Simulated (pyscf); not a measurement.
HO–SiH₂–O–Ga(OH)–OH (SMILES O[SiH2][O][Ga]([OH])[OH]) + H₂ (SMILES [H][H]) -> HO–SiH₃ (SMILES O[SiH3]) + HO–Ga(OH)–OH (SMILES [OH][Ga]([OH])[OH]) (multi-bond step; singlet surface; Ga–O, H–H, O–Si broken, H–O, Ga–O, H–Si formed). Structures and frequencies: ωB97X-D3(BJ)/def2-SVP in PySCF. Energies in kcal/mol from the separated reactants.

| level | barrier | reaction energy |
|---|---|---|
| ωB97X-D3(BJ)/def2-TZVP | … | +29.0 |
| PBE/def2-TZVP | 30.3 | +21.7 |
| r²SCAN/def2-TZVP | 32.3 | +27.0 |
| PBE0-D3(BJ)/def2-TZVP | 31.1 | +24.4 |
| M06-2X/def2-TZVP | … | … |
| HF/def2-TZVP | 49.1 | +21.8 |

Q: Complete the blanks.

A: 
- ωB97X-D3(BJ)/def2-TZVP, barrier: 35.3
- M06-2X/def2-TZVP, barrier: 35.9
- M06-2X/def2-TZVP, reaction energy: +30.2

The functionals in the table span 5.6 kcal/mol in this barrier, from PBE to M06-2X. On the reactant side the descent ends in a loose adduct with H₂, 2.6 kcal/mol under the separated species and 37.9 kcal/mol under the saddle at ωB97X-D3(BJ)/def2-TZVP. On the product side the descent ends in an adduct with a Ga–O, O–Si contact, 19.7 kcal/mol under the separated species and 25.9 kcal/mol under the saddle at ωB97X-D3(BJ)/def2-TZVP. What is counted as formed (Ga–O) is already present as a longer contact inside HO–SiH₂–O–Ga(OH)–OH, before H₂ arrives. What is counted as broken (Ga–O, O–Si) persists as a longer contact in the product adduct; parting that adduct is a step of its own. At the saddle there is also a short H–Si contact that neither side keeps. HO–SiH₂–O–Ga(OH)–OH is closed into a four-membered ring by a dative Ga–O contact from its Si–OH group; Ga and Si come close across that ring without a bond of their own. This is the saddle that the search found; another between the same sides may lie lower. Elements up to Kr have no core potential and no relativistic terms here.
